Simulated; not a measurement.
Job for the program: R-CCSD(T)/cc-pVQZ on H2O2 (SMILES OO), a point of a torsion scan.

Input:
```yaml
crystal:
  periodic: [false, false, false]
  atoms:
    - {symbol: O, position_ang: [-0.65173316, 0.37605037, 0.26935649]}
    - {symbol: O, position_ang: [0.64591764, 0.38429261, -0.28036938]}
    - {symbol: H, position_ang: [-1.10434433, -0.38124587, -0.13083637]}
    - {symbol: H, position_ang: [0.52814458, 0.48759557, -1.23638450]}
basis:
  gaussian:
    orbitals: cc-pVQZ
magnetization: {spin_polarized: false}
correlation: {method: ccsd_t, electrons: outside_noble_gas}
scf: {lower_state_search: off}
```

Output:

```
WARN dft: RAYON_NUM_THREADS=2 ignored (pool sized by the plan → 2); use --threads N
Functional definition: HF
these checks for a lower state are left out or cut short: stability, starts, cluster_reference, orbital_swaps, neighbouring_geometries, increment
integrals: 0.51 GiB planned
1034 factors; integrals over basis functions are off by at most 6.9e-4 eV
mean field: 0.37 GiB planned
mean field evaluation 1: about -4103.6503 eV, gradient 2.5e1 eV
mean field evaluation 2: about -4103.6509 eV, gradient 2.5e1 eV
mean field evaluation 4: about -4104.7119 eV, gradient 2.2e0 eV
mean field evaluation 8: about -4104.7230 eV, gradient 5.8e-5 eV
mean field -4104.72299444 eV, -150.8457877646 hartree, gradient 1.8e-6 eV, S^2 0.000000; 0 other end points of the search recorded, 0 dependent functions left out
2 core orbitals not correlated
reference -4104.72299444 eV, -150.8457877646 hartree; 7, 7 occupied and 161, 161 virtual orbitals, 1034 factors
second order -14.50557366 eV of doubles, -0.00000000 eV of singles
coupled cluster: 1.24 GiB planned
cycle   1  -14.20404419 eV  change    3.0e-1 eV  update   6.7e-2
cycle   2  -14.53920017 eV  change   -3.4e-1 eV  update   2.0e-2
cycle   3  -14.59742236 eV  change   -5.8e-2 eV  update   8.3e-3
cycle   4  -14.59327185 eV  change    4.2e-3 eV  update   1.9e-3
cycle   5  -14.59445045 eV  change   -1.2e-3 eV  update   9.6e-4
cycle   6  -14.59479521 eV  change   -3.4e-4 eV  update   3.7e-4
cycle   7  -14.59462357 eV  change    1.7e-4 eV  update   1.5e-4
cycle   8  -14.59460405 eV  change    2.0e-5 eV  update   5.4e-5
cycle   9  -14.59459894 eV  change    5.1e-6 eV  update   1.9e-5
cycle  10  -14.59458780 eV  change    1.1e-5 eV  update   9.0e-6
perturbative correction -0.55686347 eV, -0.0204643552 hartree
Total energy: -4119.87444571 eV, -151.4025933288 hartree
Checks for a lower state left out: stability, starts, cluster_reference, orbital_swaps, neighbouring_geometries, increment
```

The calculation finished and met its thresholds.

Cost: around 14 core-seconds (rough).
